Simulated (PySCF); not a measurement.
Electrostatic solvation of a mixed set.

Level: wB97X-D/pcSseg-2 in PySCF, non-relativistic, each on one gas-phase PBE0-D3(BJ)/def2-TZVP geometry that isn't relaxed in the solvent. The solvent is an IEF-PCM continuum (Bondi radii, 1.10 Å for H, scaled by 1.2). Specific hydrogen bonds and non-electrostatic terms are outside this model.

Problem. Order them by E(solvent) − E(gas) in chloroform (ε = 4.711), most negative first (kcal/mol).
A. `[CH3:1][O:2][CH2:3][C:4]([F:5])([F:6])[F:7]` with C1–O2–C3–C4 -83° (MeOCH2CF3)
B. BHCl2, `ClBCl`
C. `[CH3:1][O:2][C:3](=[O:4])[c:5]1[cH:6][cH:7][cH:8][o:9]1` with C1–O2–C3–O4 0°, O2–C3–C5–C6 180°
D. `[CH3:1][C@H:2]([OH:3])[C:4]([F:5])([F:6])[F:7]` with C1–C2–O3–H 179° (CF3CH(OH)CH3)

Solution. C (-4.8), D (-3.7), A (-3.0), B (-0.5).

| SMILES | charge | ΔE (kcal/mol) | polarisation term (kcal/mol) | HOMO shift (eV) | dipole gas (D) | dipole solvent (D) | atoms |
| --- | --- | --- | --- | --- | --- | --- | --- |
| COC(=O)c1ccco1 | 0 | -4.8 | -5.4 | 0.00 | 1.84 | 2.32 | 15 |
| C[C@H](O)C(F)(F)F | 0 | -3.7 | -4.0 | +0.12 | 1.67 | 1.96 | 12 |
| COCC(F)(F)F | 0 | -3.0 | -3.3 | +0.14 | 2.21 | 2.56 | 12 |
| ClBCl | 0 | -0.5 | -0.5 | +0.07 | 0.58 | 0.71 | 4 |

The polarisation term is half the interaction of the solute with the induced surface charges.

Note: wB97X-D ran without an empirical dispersion term, which enters the total energy and its gradient alone.

Run times: 8 timed runs behind this (wB97X-D/pcSseg-2 NMR shielding; inputs of 4 to 15 atoms) needed 9.2 s to 3.5 min of wall time each (median 53 s), on 1 to 2 threads of various Arm Neoverse and Intel Xeon processors. The hosts were shared with other jobs.
